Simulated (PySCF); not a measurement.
Below is a simulated gas-phase C 1s photoelectron spectrum of cyanoketene, `N#CC=C=O`.

Every computed line was given a Gaussian of 0.7 eV full width at half maximum and an area set by the number of equivalent atoms; the highest printed point is 100. The calculation used PySCF 2.14.0, delta-SCF UKS SCAN, pcX-2 on the ionised atom, pcseg-1 elsewhere, spin-free X2C.

binding energy (eV), intensity and a bar:
```
    291.8          0 
    291.9          1 
    292.0          2 #
    292.1          6 ##
    292.2         12 ####
    292.3         22 #######
    292.4         37 ###########
    292.5         57 #################
    292.6         76 #######################
    292.7         92 ############################
    292.8        100 ##############################
    292.9         97 #############################
    293.0         84 #########################
    293.1         65 ###################
    293.2         45 #############
    293.3         28 ########
    293.4         15 #####
    293.5          8 ##
    293.6          3 #
    293.7          1 
    293.8          0 
    293.9          0 
    294.0          0 
    294.1          0 
    294.2          0 
    294.3          0 
    294.4          0 
    294.5          0 
    294.6          0 
    294.7          0 
    294.8          1 
    294.9          2 #
    295.0          4 #
    295.1          9 ###
    295.2         16 #####
    295.3         25 #######
    295.4         35 ##########
    295.5         44 #############
    295.6         50 ###############
    295.7         50 ###############
    295.8         45 #############
    295.9         36 ###########
    296.0         26 ########
    296.1         16 #####
    296.2          9 ###
    296.3          5 #
    296.4          2 #
    296.5          1 
    296.6          0 
    296.7          0
```

**Question.** How many maxima does the curve show, and how many computed lines lie under it?

**Answer.** The curve has 2 maxima (at 292.8 and 295.7 eV). Under it lie 3 lines from 3 inequivalent carbon sites. At this width some lines have no maximum of their own.

**Question.** Decompose the envelope and assign each component. Numbering: `[N:1]#[C:2][CH:3]=[C:4]=[O:5]`.

**Answer.** 
```tsv
position (eV)	relative area	line	atoms	environment
292.78	1	C 1s	C2	nitrile carbon
292.86	1	C 1s	C3	outer carbon of cumulated double bonds
295.66	1	C 1s	C4	central carbon of a ketene
```

**Question.** What are the centre and the root-mean-square width of the whole band?

**Answer.** The area-weighted mean of the lines is 293.77 eV. Their own spread about it is 1.34 eV (rms) and each Gaussian has σ = 0.7/2.355 = 0.30 eV; the variances add, which gives 1.37 eV.

The listed C 1s values span 2.88 eV, from C2 (bonded to N (triple bond) and C) to C4 (bonded to O (double bond) and C (double bond)). Summing the Pauling electronegativity differences to the bonded atoms, each weighted by its formal bond order, gives +1.47 for the lowest site and +1.78 for the highest; no listed site has a larger sum than the highest. The smallest sum, -0.35, belongs to C3, 0.08 eV above the lowest.

The curve has no shake-up lines and no vibrational structure. The unrestricted hole states depart most from a pure doublet (⟨S²⟩ = 0.75; over 0.85 named) for C 1s of C4 (0.90), which makes this value less certain. Isolated species at its PBE0-D3(BJ)/def2-SVP geometry, gas phase.

Timing: the PySCF run behind this (6 atoms in its input) took 16 s of wall time on one thread (processor not recorded).
